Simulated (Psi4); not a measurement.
**CH3NaS (SMILES C[S][Na]) at PBE0/cc-pCVDZ (sweep point 2)**

What is the energy change on altering one bond length of CH3NaS at PBE0/cc-pCVDZ (sweep point 2)? 

The calculation is run with Psi4 1.11.

## Step 1: Starting point

The species is CH3NaS (6 atoms), meant as a singlet with charge 0. SMILES: `C[S][Na]`. Geometry: relaxed at PBE0-D4/def2-TZVP.

Bond lengths: C1–S2 1.822 Å, S2–Na3 2.478 Å, C1–H4 1.092 Å, C1–H5 1.092 Å, C1–H6 1.092 Å. Angles: C1–S2–Na3 107.5°, S2–C1–H4 108.5°, S2–C1–H5 112.2°, S2–C1–H6 112.2°, H4–C1–H5 107.6°, H4–C1–H6 107.6°, H5–C1–H6 108.6°.

## Step 2: A single-point energy at PBE0/cc-pCVDZ (sweep point 2)

File ch3nas.inp:

```
memory 1600 mb

molecule {
  C     -0.413100     0.331700    -0.391900
  S     -0.168900    -1.222400     0.527100
  Na     2.035300    -1.083000     1.651500
  H     -1.385700     0.292700    -0.886900
  H      0.344900     0.476700    -1.165000
  H     -0.412500     1.204300     0.265200
  symmetry c1
}

set {
  puream true
  scf_type pk
  dft_radial_points 99
  dft_spherical_points 590
}

e_tot, wfn = energy('pbe0/cc-pCVDZ', return_wfn=True)
```

Started as:

```console
$ psi4 ch3nas.inp ch3nas.out -n 1
```

ch3nas.out:

```text
[...]
  Running in c1 symmetry.
[...]
  Nuclear repulsion =  100.027039278188283
[...]
  Multiplicity = 1
[...]
  Nalpha       = 18
  Nbeta        = 18
[...]
    Number of basis functions: 87
[...]
   @RKS iter   1:  -599.91434682080671   -2.89342e-01   7.63787e-03 DIIS/ADIIS
[...]
   @RKS iter   9:  -600.13112513924466   -4.34392e-08   8.63152e-07 DIIS
[...]
    Orbital Energies [Eh]
    ---------------------
    Doubly Occupied:
       1A    -88.914423     2A    -38.576727     3A    -10.206991
       4A     -7.894242     5A     -5.830872     6A     -5.824909
       7A     -5.822865     8A     -2.273157     9A     -1.185691
      10A     -1.184958    11A     -1.183577    12A     -0.719818
      13A     -0.563803    14A     -0.386916    15A     -0.386372
      16A     -0.305176    17A     -0.186872    18A     -0.171022
[...]
  @RKS Final Energy:  -600.13112513924466
   => Energetics <=
    Nuclear Repulsion Energy =            100.0270392781882833
    One-Electron Energy =               -1032.1625987967661331
    Two-Electron Energy =                 367.1398428676567960
    DFT Exchange-Correlation Energy =     -35.1354084883236339
    Empirical Dispersion Energy =           0.0000000000000000
    VV10 Nonlocal Energy =                  0.0000000000000000
    Total Energy =                       -600.1311251392445456
[...]
 Multipole Moments:
 ------------------------------------------------------------------------------------
     Multipole            Electronic (a.u.)      Nuclear  (a.u.)        Total (a.u.)
 ------------------------------------------------------------------------------------
 L = 1.  Multiply by 2.5417464519 to convert [e a0] to [Debye]
 Dipole X            :          6.9429712           -4.2214471            2.7215241
 Dipole Y            :         -3.9986764            4.4087439            0.4100674
 Dipole Z            :          5.7880018           -4.5197558            1.2682460
 Magnitude           :                                                    3.0303955
[...]
```

It took 21 s on 1 thread of Intel Xeon Platinum 8259CL at 2.50GHz (Skylake/Cascade Lake), shared host; peak memory 1.1 GiB.

## Step 3: The distorted shape

File calc.in:

```
memory 1.6 GB

molecule {
  0 1
  C      0.364956     0.362899     0.004088
  S      0.609156    -1.191201     0.923088
  Na     2.813356    -1.051801     2.047488
  H     -1.385700     0.292700    -0.886900
  H      1.122956     0.507899    -0.769012
  H      0.365556     1.235499     0.661188
  units angstrom
  symmetry c1
}

set {
  puream               true
  scf_type             pk
  dft_radial_points    99
  dft_spherical_points 590
}

energy("pbe0/cc-pCVDZ")
```

Started as:

```console
$ psi4 -i calc.in -o calc.out -n 1
```

calc.out:

```text
[...]
  Running in c1 symmetry.
[...]
  Nuclear repulsion =   97.582993596831670
[...]
  Multiplicity = 1
[...]
  Nalpha       = 18
  Nbeta        = 18
[...]
    Number of basis functions: 87
[...]
   @RKS iter   1:  -599.69800105202910   -2.96727e-01   8.26590e-03 DIIS/ADIIS
[...]
   @RKS iter  10:  -600.01300325393117   -5.34977e-08   4.60798e-07 DIIS
[...]
    Orbital Energies [Eh]
    ---------------------
    Doubly Occupied:
       1A    -88.936211     2A    -38.594977     3A    -10.261372
       4A     -7.915533     5A     -5.852042     6A     -5.846764
       7A     -5.843777     8A     -2.290991     9A     -1.203457
      10A     -1.202731    11A     -1.201734    12A     -0.717190
      13A     -0.565188    14A     -0.399408    15A     -0.333423
      16A     -0.278985    17A     -0.189741    18A     -0.186788
[...]
  @RKS Final Energy:  -600.01300325393117
   => Energetics <=
    Nuclear Repulsion Energy =             97.5829935968316704
    One-Electron Energy =               -1026.7283761408282317
    Two-Electron Energy =                 364.1332161013276050
    DFT Exchange-Correlation Energy =     -35.0008368112623103
    Empirical Dispersion Energy =           0.0000000000000000
    VV10 Nonlocal Energy =                  0.0000000000000000
    Total Energy =                       -600.0130032539312879
[...]
 Multipole Moments:
 ------------------------------------------------------------------------------------
     Multipole            Electronic (a.u.)      Nuclear  (a.u.)        Total (a.u.)
 ------------------------------------------------------------------------------------
 L = 1.  Multiply by 2.5417464519 to convert [e a0] to [Debye]
 Dipole X            :          8.3050051           -4.9295221            3.3754830
 Dipole Y            :         -4.2568728            4.3803510            0.1234782
 Dipole Z            :          6.6413295           -4.8801273            1.7612021
 Magnitude           :                                                    3.8093261
[...]
```

Run time: 21 s. Hardware: 1 thread of Intel Xeon Platinum 8259CL at 2.50GHz (Skylake/Cascade Lake), shared host; peak memory 1.1 GiB.

## Step 4: Outcome

At PBE0/cc-pCVDZ (sweep point 2):

| quantity | value |
| --- | --- |
| first shape: total energy | -600.13113 Eh |
| first shape: dipole moment | 7.70 D |
| first shape: HOMO energy | -4.65 eV |
| first shape: LUMO energy | -1.63 eV |
| first shape: HOMO–LUMO gap | 3.02 eV |
| distorted shape: total energy | -600.01300 Eh |
| distorted shape: dipole moment | 9.68 D |
| distorted shape: HOMO energy | -5.08 eV |
| distorted shape: LUMO energy | -1.87 eV |
| distorted shape: HOMO–LUMO gap | 3.22 eV |
| energy change with the C1–H4 bond stretched from 1.092 to 1.966 Å | 3.214 eV |

**Reading.** One bond (distorted shape) is far stretched, which a spin-restricted single reference describes badly; a broken-symmetry solution may lie lower. With the C1–H4 bond stretched from 1.092 to 1.966 Å the energy rises by 3.21 eV (310 kJ/mol). The first shape isn't relaxed at this level, so the change isn't measured from a minimum. A restricted reference can't describe the breaking bond well at this length.
